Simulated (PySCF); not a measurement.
# C₂H₅F: spin-spin couplings at several levels of theory, part 2 of 2

PySCF 2.14.0. Atoms count from 0. Earlier steps stand in the parts before.

## 8. Indirect couplings: CAM-B3LYP/pcJ-1

The job: settings as JSON, then the geometry in Å.

```
{"job": {"kind": "j", "xc": "CAM-B3LYP", "basis": "pcJ-1"}, "charge": 0, "multiplicity": 1}
C     -0.760161    -0.027947    -0.019259
C      0.745424    -0.049286     0.025970
F      1.226834     1.173590     0.427646
H     -1.175747     0.193493     0.974904
H     -1.115288     0.742590    -0.719891
H     -1.150616    -1.002258    -0.348982
H      1.170202    -0.277542    -0.967598
H      1.111542    -0.814283     0.733363
```

Method: CAM-B3LYP/pcJ-1 indirect spin-spin coupling, non-relativistic, gas phase.

Standard output:

```text
coarse grid: 6360 points
cycle   1  E = -178.9277287432  dE =  1.147e-01  |g| = 4.950e-01  |ddm| = 1.911e+00
cycle   2  E = -178.9185556939  dE =  9.173e-03  |g| = 6.049e-01  |ddm| = 5.753e-01
cycle   3  E = -178.9680032909  dE = -4.945e-02  |g| = 3.718e-02  |ddm| = 3.045e-01
cycle   4  E = -178.9681931379  dE = -1.898e-04  |g| = 1.790e-02  |ddm| = 2.571e-02
cycle   5  E = -178.9682607589  dE = -6.762e-05  |g| = 3.226e-03  |ddm| = 1.288e-02
cycle   6  E = -178.9682630889  dE = -2.330e-06  |g| = 2.771e-04  |ddm| = 2.187e-03
final grid: 60880 points
cycle   7  E = -178.9948476367  dE = -7.192e-05  |g| = 3.932e-03  |ddm| = 7.287e-03
cycle   8  E = -178.9948472545  dE =  3.822e-07  |g| = 4.300e-03  |ddm| = 4.053e-03
cycle   9  E = -178.9948502915  dE = -3.037e-06  |g| = 4.167e-04  |ddm| = 2.085e-03
cycle  10  E = -178.9948503075  dE = -1.595e-08  |g| = 2.165e-04  |ddm| = 3.427e-04
cycle  11  E = -178.9948503161  dE = -8.558e-09  |g| = 8.517e-06  |ddm| = 1.223e-04
cycle  12  E = -178.9948503161  dE = -2.319e-11  |g| = 4.058e-06  |ddm| = 1.316e-05
converged SCF energy = -178.9948503161

Indirect spin-spin couplings (Hz)
  i      j    bonds     total        FC       PSO       DSO        SD
  0 C    1 C    1     41.619    41.089    -0.808     0.187     1.150
  0 C    2 F    2     21.963    22.398    -1.293    -0.171     1.029
  0 C    3 H    1    132.390   130.512     1.164     0.600     0.114
  0 C    4 H    1    132.268   130.391     1.164     0.601     0.112
  0 C    5 H    1    126.715   124.724     1.316     0.570     0.105
  0 C    6 H    2     -1.103    -1.003     0.127    -0.266     0.040
  0 C    7 H    2     -1.101    -1.003     0.127    -0.266     0.041
  1 C    2 F    1   -219.214  -270.641    28.819     0.603    22.006
  1 C    3 H    2     -6.747    -6.667     0.041    -0.182     0.060
  1 C    4 H    2     -6.807    -6.731     0.044    -0.181     0.061
  1 C    5 H    2      2.983     2.857     0.178    -0.156     0.104
  1 C    6 H    1    149.781   149.001    -0.216     0.913     0.084
  1 C    7 H    1    149.797   149.016    -0.217     0.913     0.084
  2 F    3 H    3      9.035     7.961     1.886    -0.501    -0.310
  2 F    4 H    3      9.683     8.623     1.863    -0.480    -0.324
  2 F    5 H    3     54.219    55.427     1.170    -2.225    -0.153
  2 F    6 H    2     53.137    47.450    10.580    -1.512    -3.380
  2 F    7 H    2     53.157    47.442    10.603    -1.516    -3.372
  3 H    4 H    2    -12.866   -13.194     2.668    -2.594     0.254
  3 H    5 H    2    -14.875   -15.182     2.767    -2.699     0.239
  3 H    6 H    3     16.012    16.176     2.855    -3.026     0.007
  3 H    7 H    3      6.019     6.045     0.510    -0.640     0.103
  4 H    5 H    2    -14.936   -15.243     2.763    -2.694     0.239
  4 H    6 H    3      5.826     5.855     0.529    -0.659     0.101
  4 H    7 H    3     15.933    16.096     2.856    -3.027     0.007
  5 H    6 H    3      1.838     1.844     0.527    -0.632     0.100
  5 H    7 H    3      1.701     1.711     0.551    -0.657     0.097
  6 H    7 H    2    -10.542   -10.914     2.230    -2.237     0.379
```

Wall time 9.3 s (1 thread of Arm Neoverse V1, shared host); peak memory 0.49 GiB.

Key values: J(C1,F2) -219.2 Hz, J(C1,H6) 149.8 Hz, J(C0,H3) 130.5 Hz (means over like pairs).

## 9. J couplings: BHandHLYP/pcJ-1

Settings changed since step 8:

```diff
@@ -1,2 +1,2 @@
-{"job": {"kind": "j", "xc": "CAM-B3LYP", "basis": "pcJ-1"}, "charge": 0, "multiplicity": 1}
+{"job": {"kind": "j", "xc": "BHandHLYP", "basis": "pcJ-1"}, "charge": 0, "multiplicity": 1}
 C     -0.760161    -0.027947    -0.019259
```

Level: BHandHLYP/pcJ-1 indirect spin-spin coupling, non-relativistic, gas phase.

Standard output:

```text
coarse grid: 6360 points
cycle   1  E = -178.9168334675  dE =  1.122e-01  |g| = 4.686e-01  |ddm| = 1.894e+00
cycle   2  E = -178.9204822699  dE = -3.649e-03  |g| = 4.988e-01  |ddm| = 5.007e-01
cycle   3  E = -178.9550199669  dE = -3.454e-02  |g| = 3.259e-02  |ddm| = 2.586e-01
cycle   4  E = -178.9551771256  dE = -1.572e-04  |g| = 1.521e-02  |ddm| = 2.296e-02
cycle   5  E = -178.9552278610  dE = -5.074e-05  |g| = 3.179e-03  |ddm| = 1.194e-02
cycle   6  E = -178.9552301424  dE = -2.281e-06  |g| = 2.483e-04  |ddm| = 1.990e-03
final grid: 60880 points
cycle   7  E = -178.9723426868  dE = -3.244e-05  |g| = 2.910e-03  |ddm| = 5.831e-03
cycle   8  E = -178.9723428036  dE = -1.168e-07  |g| = 2.915e-03  |ddm| = 3.071e-03
cycle   9  E = -178.9723443007  dE = -1.497e-06  |g| = 2.392e-04  |ddm| = 1.471e-03
cycle  10  E = -178.9723443065  dE = -5.860e-09  |g| = 1.246e-04  |ddm| = 2.026e-04
cycle  11  E = -178.9723443093  dE = -2.778e-09  |g| = 5.343e-06  |ddm| = 7.218e-05
cycle  12  E = -178.9723443093  dE = -8.356e-12  |g| = 2.261e-06  |ddm| = 7.167e-06
converged SCF energy = -178.9723443093

Indirect spin-spin couplings (Hz)
  i      j    bonds     total        FC       PSO       DSO        SD
  0 C    1 C    1     50.869    50.355    -0.816     0.186     1.144
  0 C    2 F    2     27.231    27.687    -1.241    -0.171     0.956
  0 C    3 H    1    144.730   142.984     1.115     0.592     0.039
  0 C    4 H    1    144.609   142.864     1.115     0.593     0.037
  0 C    5 H    1    138.953   137.102     1.259     0.562     0.029
  0 C    6 H    2     -2.604    -2.515     0.135    -0.268     0.044
  0 C    7 H    2     -2.604    -2.515     0.135    -0.268     0.045
  1 C    2 F    1   -196.268  -246.079    27.465     0.603    21.743
  1 C    3 H    2     -8.561    -8.495     0.051    -0.184     0.066
  1 C    4 H    2     -8.626    -8.564     0.054    -0.182     0.067
  1 C    5 H    2      1.326     1.205     0.175    -0.158     0.104
  1 C    6 H    1    164.276   163.591    -0.204     0.901    -0.013
  1 C    7 H    1    164.288   163.603    -0.205     0.901    -0.012
  2 F    3 H    3      8.451     7.447     1.850    -0.504    -0.341
  2 F    4 H    3      9.104     8.114     1.828    -0.483    -0.355
  2 F    5 H    3     57.494    58.667     1.264    -2.226    -0.211
  2 F    6 H    2     60.135    54.905    10.291    -1.520    -3.541
  2 F    7 H    2     60.148    54.892    10.313    -1.523    -3.533
  3 H    4 H    2    -15.780   -16.111     2.668    -2.612     0.275
  3 H    5 H    2    -17.788   -18.099     2.768    -2.716     0.259
  3 H    6 H    3     16.996    17.159     2.858    -3.031     0.009
  3 H    7 H    3      6.406     6.428     0.517    -0.647     0.107
  4 H    5 H    2    -17.857   -18.167     2.763    -2.712     0.259
  4 H    6 H    3      6.208     6.234     0.536    -0.667     0.105
  4 H    7 H    3     16.912    17.075     2.860    -3.032     0.009
  5 H    6 H    3      2.043     2.046     0.533    -0.640     0.104
  5 H    7 H    3      1.905     1.913     0.557    -0.665     0.100
  6 H    7 H    2    -13.008   -13.397     2.245    -2.260     0.404
```

Run time: 7.8 s. Hardware: 1 thread of Arm Neoverse V1, shared host; peak memory 0.49 GiB.

In short: J(C1,F2) -196.3 Hz, J(C1,H6) 164.3 Hz, J(C0,H3) 142.8 Hz (means over like pairs).

## 10. Spin-spin couplings: B3LYP/pcJ-0

Settings changed since step 9:

```diff
@@ -1,2 +1,2 @@
-{"job": {"kind": "j", "xc": "BHandHLYP", "basis": "pcJ-1"}, "charge": 0, "multiplicity": 1}
+{"job": {"kind": "j", "xc": "B3LYP", "basis": "pcJ-0"}, "charge": 0, "multiplicity": 1}
 C     -0.760161    -0.027947    -0.019259
```

Level: B3LYP/pcJ-0 indirect spin-spin coupling, non-relativistic, gas phase.

Standard output:

```text
coarse grid: 6360 points
cycle   1  E = -178.7079375248  dE = -8.668e-02  |g| = 5.148e-01  |ddm| = 2.269e+00
cycle   2  E = -178.6874652863  dE =  2.047e-02  |g| = 6.582e-01  |ddm| = 9.169e-01
cycle   3  E = -178.7558821401  dE = -6.842e-02  |g| = 4.186e-02  |ddm| = 4.769e-01
cycle   4  E = -178.7561276060  dE = -2.455e-04  |g| = 2.805e-02  |ddm| = 5.897e-02
cycle   5  E = -178.7563070904  dE = -1.795e-04  |g| = 1.552e-03  |ddm| = 2.474e-02
cycle   6  E = -178.7563075028  dE = -4.125e-07  |g| = 8.346e-04  |ddm| = 2.145e-03
final grid: 60880 points
cycle   7  E = -178.7203137182  dE = -4.725e-05  |g| = 3.749e-03  |ddm| = 6.667e-03
cycle   8  E = -178.7203132363  dE =  4.820e-07  |g| = 3.197e-03  |ddm| = 5.230e-03
cycle   9  E = -178.7203155853  dE = -2.349e-06  |g| = 7.047e-04  |ddm| = 3.339e-03
cycle  10  E = -178.7203156760  dE = -9.070e-08  |g| = 2.171e-04  |ddm| = 5.894e-04
cycle  11  E = -178.7203156829  dE = -6.947e-09  |g| = 1.178e-05  |ddm| = 1.483e-04
cycle  12  E = -178.7203156830  dE = -2.603e-11  |g| = 5.098e-06  |ddm| = 1.369e-05
converged SCF energy = -178.7203156830

Indirect spin-spin couplings (Hz)
  i      j    bonds     total        FC       PSO       DSO        SD
  0 C    1 C    1     29.289    28.894    -0.789     0.196     0.989
  0 C    2 F    2     10.527    10.813    -1.334    -0.133     1.181
  0 C    3 H    1    115.576   113.913     1.066     0.707    -0.110
  0 C    4 H    1    115.482   113.819     1.066     0.707    -0.111
  0 C    5 H    1    109.320   107.541     1.215     0.678    -0.115
  0 C    6 H    2     -1.073    -0.917     0.038    -0.237     0.043
  0 C    7 H    2     -1.072    -0.917     0.038    -0.237     0.044
  1 C    2 F    1   -330.767  -372.504    22.012     0.762    18.963
  1 C    3 H    2     -5.942    -5.850     0.004    -0.156     0.060
  1 C    4 H    2     -5.989    -5.901     0.007    -0.155     0.061
  1 C    5 H    2      1.770     1.794     0.024    -0.133     0.085
  1 C    6 H    1    126.489   125.777    -0.083     1.023    -0.228
  1 C    7 H    1    126.507   125.796    -0.084     1.023    -0.228
  2 F    3 H    3      6.068     4.048     2.698    -0.403    -0.274
  2 F    4 H    3      6.531     4.518     2.678    -0.382    -0.282
  2 F    5 H    3     44.107    44.389     1.881    -2.100    -0.064
  2 F    6 H    2     38.068    31.146    11.261    -1.223    -3.116
  2 F    7 H    2     38.101    31.145    11.286    -1.226    -3.105
  3 H    4 H    2    -12.195   -11.823     1.498    -2.354     0.485
  3 H    5 H    2    -14.009   -13.593     1.564    -2.452     0.472
  3 H    6 H    3     14.350    15.445     1.815    -2.915     0.006
  3 H    7 H    3      5.264     5.507     0.206    -0.557     0.107
  4 H    5 H    2    -14.063   -13.649     1.561    -2.448     0.472
  4 H    6 H    3      5.078     5.330     0.219    -0.576     0.105
  4 H    7 H    3     14.277    15.372     1.816    -2.916     0.006
  5 H    6 H    3      1.570     1.808     0.197    -0.546     0.112
  5 H    7 H    3      1.435     1.684     0.213    -0.571     0.109
  6 H    7 H    2     -9.713    -9.432     1.170    -1.967     0.515
```

Run time: 2.8 s. Hardware: 1 thread of Arm Neoverse V1, shared host; peak memory 0.49 GiB.

This run: J(C1,F2) -330.8 Hz, J(C1,H6) 126.5 Hz, J(C0,H3) 113.5 Hz (means over like pairs).

## 11. Indirect couplings: B3LYP/pcJ-2

Settings changed since step 10:

```diff
@@ -1,2 +1,2 @@
-{"job": {"kind": "j", "xc": "B3LYP", "basis": "pcJ-0"}, "charge": 0, "multiplicity": 1}
+{"job": {"kind": "j", "xc": "B3LYP", "basis": "pcJ-2"}, "charge": 0, "multiplicity": 1}
 C     -0.760161    -0.027947    -0.019259
```

With the program's defaults for keys left out, this is: B3LYP/pcJ-2 indirect spin-spin coupling, non-relativistic, gas phase.

Standard output:

```text
coarse grid: 6360 points
cycle   1  E = -179.1045506690  dE =  7.968e-02  |g| = 5.206e-01  |ddm| = 1.564e+00
cycle   2  E = -179.0573971832  dE =  4.715e-02  |g| = 7.821e-01  |ddm| = 7.082e-01
cycle   3  E = -179.1502654028  dE = -9.287e-02  |g| = 7.421e-02  |ddm| = 4.433e-01
cycle   4  E = -179.1510592050  dE = -7.938e-04  |g| = 3.320e-02  |ddm| = 4.273e-02
cycle   5  E = -179.1512922180  dE = -2.330e-04  |g| = 4.020e-03  |ddm| = 1.699e-02
cycle   6  E = -179.1512950032  dE = -2.785e-06  |g| = 3.095e-04  |ddm| = 2.091e-03
final grid: 60880 points
cycle   7  E = -179.1506694501  dE = -9.737e-05  |g| = 6.055e-03  |ddm| = 3.432e-02
cycle   8  E = -179.1506637337  dE =  5.716e-06  |g| = 8.132e-03  |ddm| = 5.531e-03
cycle   9  E = -179.1506762764  dE = -1.254e-05  |g| = 9.571e-04  |ddm| = 3.485e-03
cycle  10  E = -179.1506763741  dE = -9.770e-08  |g| = 4.402e-04  |ddm| = 7.014e-04
cycle  11  E = -179.1506764087  dE = -3.469e-08  |g| = 3.280e-05  |ddm| = 2.355e-04
cycle  12  E = -179.1506764089  dE = -1.747e-10  |g| = 6.481e-06  |ddm| = 1.789e-05
converged SCF energy = -179.1506764089

Indirect spin-spin couplings (Hz)
  i      j    bonds     total        FC       PSO       DSO        SD
  0 C    1 C    1     38.863    38.489    -0.951     0.187     1.137
  0 C    2 F    2     20.900    21.864    -1.690    -0.176     0.902
  0 C    3 H    1    134.320   132.391     1.242     0.583     0.103
  0 C    4 H    1    134.187   132.259     1.242     0.584     0.102
  0 C    5 H    1    129.106   127.067     1.391     0.554     0.094
  0 C    6 H    2     -0.745    -0.648     0.120    -0.267     0.050
  0 C    7 H    2     -0.742    -0.646     0.121    -0.267     0.051
  1 C    2 F    1   -238.507  -286.457    25.538     0.571    21.841
  1 C    3 H    2     -6.623    -6.555     0.041    -0.183     0.075
  1 C    4 H    2     -6.684    -6.622     0.044    -0.182     0.076
  1 C    5 H    2      3.713     3.551     0.185    -0.157     0.134
  1 C    6 H    1    152.796   152.003    -0.210     0.900     0.103
  1 C    7 H    1    152.818   152.025    -0.210     0.900     0.104
  2 F    3 H    3      9.698     8.812     1.792    -0.513    -0.392
  2 F    4 H    3     10.400     9.529     1.773    -0.491    -0.410
  2 F    5 H    3     58.972    60.512     0.806    -2.241    -0.105
  2 F    6 H    2     55.690    49.893    10.804    -1.549    -3.458
  2 F    7 H    2     55.699    49.876    10.826    -1.552    -3.451
  3 H    4 H    2    -12.367   -13.037     2.907    -2.612     0.375
  3 H    5 H    2    -14.580   -15.236     3.006    -2.717     0.367
  3 H    6 H    3     16.438    16.494     2.964    -3.034     0.014
  3 H    7 H    3      6.311     6.246     0.616    -0.645     0.094
  4 H    5 H    2    -14.643   -15.299     3.001    -2.713     0.367
  4 H    6 H    3      6.115     6.053     0.635    -0.665     0.091
  4 H    7 H    3     16.359    16.414     2.966    -3.035     0.014
  5 H    6 H    3      1.836     1.746     0.641    -0.640     0.089
  5 H    7 H    3      1.702     1.616     0.666    -0.665     0.085
  6 H    7 H    2     -9.996   -10.611     2.366    -2.253     0.502
```

Run time: 21 s. Hardware: 1 thread of Arm Neoverse V1, shared host; peak memory 0.87 GiB.

This run: J(C1,F2) -238.5 Hz, J(C1,H6) 152.8 Hz, J(C0,H3) 132.5 Hz (means over like pairs).

## 12. Spin-spin couplings: B3LYP/aug-cc-pVTZ-J

Settings changed since step 11:

```diff
@@ -1,2 +1,2 @@
-{"job": {"kind": "j", "xc": "B3LYP", "basis": "pcJ-2"}, "charge": 0, "multiplicity": 1}
+{"job": {"kind": "j", "xc": "B3LYP", "basis": "aug-cc-pVTZ-J"}, "charge": 0, "multiplicity": 1}
 C     -0.760161    -0.027947    -0.019259
```

With the program's defaults for keys left out, this is: B3LYP/aug-cc-pVTZ-J indirect spin-spin coupling, non-relativistic, gas phase.

Standard output:

```text
coarse grid: 6360 points
cycle   1  E = -179.1001667809  dE =  7.931e-02  |g| = 5.125e-01  |ddm| = 2.742e+00
cycle   2  E = -179.0529539520  dE =  4.721e-02  |g| = 7.754e-01  |ddm| = 8.690e-01
cycle   3  E = -179.1447385107  dE = -9.178e-02  |g| = 7.524e-02  |ddm| = 5.180e-01
cycle   4  E = -179.1455552247  dE = -8.167e-04  |g| = 3.326e-02  |ddm| = 7.307e-02
cycle   5  E = -179.1457891593  dE = -2.339e-04  |g| = 4.042e-03  |ddm| = 2.695e-02
cycle   6  E = -179.1457920056  dE = -2.846e-06  |g| = 3.256e-04  |ddm| = 3.171e-03
final grid: 60880 points
cycle   7  E = -179.1430062918  dE = -1.247e-04  |g| = 6.829e-03  |ddm| = 1.005e-01
cycle   8  E = -179.1429982560  dE =  8.036e-06  |g| = 9.534e-03  |ddm| = 1.140e-02
cycle   9  E = -179.1430141786  dE = -1.592e-05  |g| = 1.009e-03  |ddm| = 6.379e-03
cycle  10  E = -179.1430142805  dE = -1.019e-07  |g| = 5.089e-04  |ddm| = 1.035e-03
cycle  11  E = -179.1430143314  dE = -5.089e-08  |g| = 3.801e-05  |ddm| = 4.090e-04
cycle  12  E = -179.1430143316  dE = -2.550e-10  |g| = 5.619e-06  |ddm| = 2.933e-05
converged SCF energy = -179.1430143316

Indirect spin-spin couplings (Hz)
  i      j    bonds     total        FC       PSO       DSO        SD
  0 C    1 C    1     39.198    38.950    -0.935     0.187     0.997
  0 C    2 F    2     21.100    22.134    -1.613    -0.172     0.750
  0 C    3 H    1    135.753   133.971     1.163     0.593     0.025
  0 C    4 H    1    135.617   133.837     1.163     0.594     0.024
  0 C    5 H    1    130.626   128.736     1.306     0.565     0.018
  0 C    6 H    2     -0.769    -0.657     0.100    -0.266     0.054
  0 C    7 H    2     -0.766    -0.655     0.101    -0.266     0.055
  1 C    2 F    1   -246.993  -291.053    24.292     0.595    19.173
  1 C    3 H    2     -6.705    -6.622     0.023    -0.182     0.076
  1 C    4 H    2     -6.768    -6.690     0.025    -0.181     0.077
  1 C    5 H    2      3.799     3.652     0.173    -0.157     0.132
  1 C    6 H    1    154.616   153.950    -0.267     0.908     0.026
  1 C    7 H    1    154.637   153.970    -0.268     0.908     0.027
  2 F    3 H    3      9.714     8.892     1.702    -0.500    -0.381
  2 F    4 H    3     10.435     9.627     1.683    -0.478    -0.398
  2 F    5 H    3     59.895    61.442     0.746    -2.226    -0.067
  2 F    6 H    2     55.966    50.262    10.370    -1.513    -3.154
  2 F    7 H    2     55.980    50.251    10.391    -1.516    -3.147
  3 H    4 H    2    -12.595   -13.135     2.760    -2.588     0.368
  3 H    5 H    2    -14.875   -15.401     2.861    -2.694     0.358
  3 H    6 H    3     16.410    16.559     2.859    -3.025     0.017
  3 H    7 H    3      6.337     6.308     0.576    -0.639     0.092
  4 H    5 H    2    -14.940   -15.465     2.857    -2.689     0.358
  4 H    6 H    3      6.140     6.114     0.594    -0.658     0.089
  4 H    7 H    3     16.329    16.477     2.861    -3.026     0.017
  5 H    6 H    3      1.829     1.769     0.606    -0.633     0.087
  5 H    7 H    3      1.693     1.638     0.630    -0.658     0.084
  6 H    7 H    2    -10.338   -10.803     2.195    -2.229     0.499
```

It took 17 s on 1 thread of Arm Neoverse V1, shared host; peak memory 0.76 GiB.

In short: J(C1,F2) -247.0 Hz, J(C1,H6) 154.6 Hz, J(C0,H3) 134.0 Hz (means over like pairs).

## 13. Run by run: spin-spin couplings

Couplings (Hz), each a mean over the pairs like the one named, with basis size and wall time:

| run | C1–F2 | C1–H6 | C0–H3 | F2–H6 | F2–H3 | C0–C1 | C0–F2 | functions | time |
| --- | --- | --- | --- | --- | --- | --- | --- | --- | --- |
| LDA/pcJ-1 | -246.0 | 115.6 | 101.3 | 39.0 | 24.5 | 24.3 | 11.1 | 131 | 4.7 s |
| PBE/pcJ-1 | -258.5 | 138.7 | 121.4 | 48.6 | 24.1 | 34.7 | 16.6 | 131 | 7.2 s |
| KT2/pcJ-1 | -255.7 | 146.5 | 127.2 | 49.4 | 24.7 | 25.5 | 10.6 | 131 | 7.6 s |
| PBE0/pcJ-1 | -229.0 | 144.2 | 125.2 | 52.2 | 23.3 | 40.0 | 21.6 | 131 | 7.4 s |
| B97-2/pcJ-1 | -221.8 | 138.2 | 119.9 | 46.2 | 22.7 | 39.4 | 19.1 | 131 | 7.2 s |
| CAM-B3LYP/pcJ-1 | -219.2 | 149.8 | 130.5 | 53.1 | 24.3 | 41.6 | 22.0 | 131 | 9.3 s |
| BHandHLYP/pcJ-1 | -196.3 | 164.3 | 142.8 | 60.1 | 25.0 | 50.9 | 27.2 | 131 | 7.8 s |
| B3LYP/pcJ-0 | -330.8 | 126.5 | 113.5 | 38.1 | 18.9 | 29.3 | 10.5 | 54 | 2.8 s |
| B3LYP/pcJ-2 | -238.5 | 152.8 | 132.5 | 55.7 | 26.4 | 38.9 | 20.9 | 273 | 21 s |
| B3LYP/aug-cc-pVTZ-J | -247.0 | 154.6 | 134.0 | 56.0 | 26.7 | 39.2 | 21.1 | 238 | 17 s |

## 14. Outcome

The summary covers parts 1 to 2.

```
                                 quantity                     value
                              point group                        Cs
     rotational constants (main isotopes)     36.54, 9.45, 8.30 GHz
largest coupling of the table (LDA/pcJ-1)  1J(C,F) C1–F2, -246.0 Hz
  range of J(C1,F2), mean over like pairs       -330.8 to -196.3 Hz
```

**Reading.** Single values in the summary come from the first run of each kind that ended normally (LDA/pcJ-1), which need not be the best level. Relaxing lowered the energy by 0.050 eV in 3 steps; the close pair that moved most is C0–H5, from 1.070 to 1.100 Å. Of the pairs tabulated at LDA/pcJ-1, C1–F2 couples most strongly (-246.0 Hz; Fermi contact -295.8 Hz). The coupling C1–F2, as a mean over pairs of its kind, runs from -330.8 Hz (B3LYP/pcJ-0) to -196.3 Hz (BHandHLYP/pcJ-1).
